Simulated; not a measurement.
# Redistribution: C5H11Cl + C4H10 → C5H12 + C4H9Cl

Species: C5H11Cl `CC(C)CCCl`, singlet; C4H10 (butane) `CCCC`, singlet; C5H12 (isopentane) `CCC(C)C`, singlet; C4H9Cl (2-chlorobutane) `CCC(C)Cl`, singlet. The partners trade Cl for H; both sit on C, so the bond types are kept.

Shapes, held fixed at every level: PBE0-D4/def2-TZVP. Flexible molecules stand in one conformer, not always the lowest. Programs: an electronic-structure code. Electronic energies: no zero-point or thermal term.

```csv
level,kind,ΔE (kJ/mol),less CCSD(T)/CBS estimate
HF/def2-SVP,Hartree–Fock,-7.8,+3.8
SPW92/def2-TZVPP,LDA,-13.3,-1.7
PBE-D4/def2-TZVPP,GGA,-10.5,+1.1
B2PLYP/def2-TZVPP,double hybrid,-10.0,+1.6
MP2/def2-SVP,perturbation theory,-13.1,-1.5
CCSD/def2-SVP,coupled cluster or CI,-11.0,+0.6
CCSD/def2-TZVPP,coupled cluster or CI,-9.6,+2.0
CCSD(T)/CBS estimate,coupled cluster or CI,-11.6,0.0
```

The highest level, CCSD(T)/CBS estimate, gives ΔE = -11.6 kJ/mol; the levels span -13.3 to -7.8. The column of differences is taken from that level and isn't an error. No measured value is set beside it here. The CBS estimate extrapolates MP2 from def2-TZVPP and def2-QZVPP and adds CCSD(T) − MP2 in the triple-zeta set, cores frozen.

Cost: 22 of the runs behind this (inputs of 14 to 17 atoms) needed 1.4 s to 4.3 min of wall time each (median 8.3 s), on 2 to 4 threads of AMD EPYC 7R13 or Arm Neoverse V2 (where recorded), plus one NVIDIA H100 GPU for 11 of the runs. Some hosts and some GPUs were shared with other jobs. The program was a development build.
